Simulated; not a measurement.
For 1T (CdI2-type) PdTe2, BLYP (PAW) gives:

| Property | Value |
|---|---|
| lattice constant a | 4.181 Å |
| c axis length | 5.613 Å |
| enthalpy of formation | -0.247 eV/atom |

### Question
What does PBE0 (PAW) give for the same quantities?

### Answer

- lattice constant a: 4.059 Å (falls by 2.9 %)
- lattice parameter c: 5.159 Å (decreases by 8.1 %)
- formation enthalpy: -0.399 eV/atom (moves by -0.152 eV/atom)

Changes are worked out from the printed values. The fcc Pd reference is taken as non-magnetic. Hybrids such as PBE0 tend to make Pd ferromagnetic, unlike the real metal, and that lower state would make the PBE0 formation enthalpy somewhat less negative.

Unless a cell is named, each level is at its own relaxed cell (BLYP 28.32, PBE0 24.53 Å³/atom).

Levels without +SOC leave out spin–orbit coupling, which shifts energies and cells of such heavy elements.

Caveats: an element that serves as reference has a cell well above its measured volume (Te, most of all in BLYP but also in PBE0); for a layered or molecular solid the relaxed cell lies over 5 % above the published volume, where the minimum can be shallow (BLYP); the cell comes from a level without a dispersion term, which matters for the spacing of layers, chains or molecules (BLYP, PBE0). The program's density-functional and Hartree–Fock values are scalar-relativistic unless marked +SOC, with PAW data made under PBE.
